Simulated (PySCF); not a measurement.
Screening by computed properties: pick the candidate that meets the target.

All species are isolated and taken at one optimised geometry, non-relativistic unless stated. Electronic properties by PySCF.

Dipoles, sizes and rotational constants follow the conformer. The torsions of the flexible species, by atom-mapped SMILES:
- `[N:1]#[C:2][c:3]1[cH:4][cH:5][c:6]([NH2:7])[cH:8][cH:9]1`: H–N7–C6–C5 162°, H–N7–C6–C5 21°
- `[N:1]#[C:2][O:3][c:4]1[cH:5][cH:6][cH:7][cH:8][cH:9]1`: C2–O3–C4–C5 180°
- `[N:1]#[C:2][c:3]1[cH:4][cH:5][c:6]([OH:7])[cH:8][cH:9]1`: H–O7–C6–C5 180°

Question: Wanted: dipole moment above 5 D (B97-2/pcSseg-2) and HOMO–LUMO gap below 5.5 eV (B97-2/pcSseg-2), at PBE0-D3(BJ)/def2-TZVP geometries. Which candidate meets both?
A. `N#COc1ccccc1`
B. `n12cncc1cccc2`
C. `N#Cc1ccc(O)cc1`
D. `N#Cc1ccc(N)cc1`

Answer: D. Computed values:
```
       species  dipole moment  HOMO–LUMO gap
 n12cncc1cccc2         3.41 D        4.42 eV
  N#COc1ccccc1         4.56 D        6.31 eV
N#Cc1ccc(O)cc1         5.31 D        5.64 eV
N#Cc1ccc(N)cc1         6.94 D        5.28 eV
```

Cost: 4 timed runs behind this (B97-2/pcSseg-2 NMR shielding; inputs of 14 to 15 atoms) needed 60 s to 2.4 min of wall time each, on 2 threads of various AMD EPYC and Intel Xeon processors. The hosts were shared, so the times are rough.
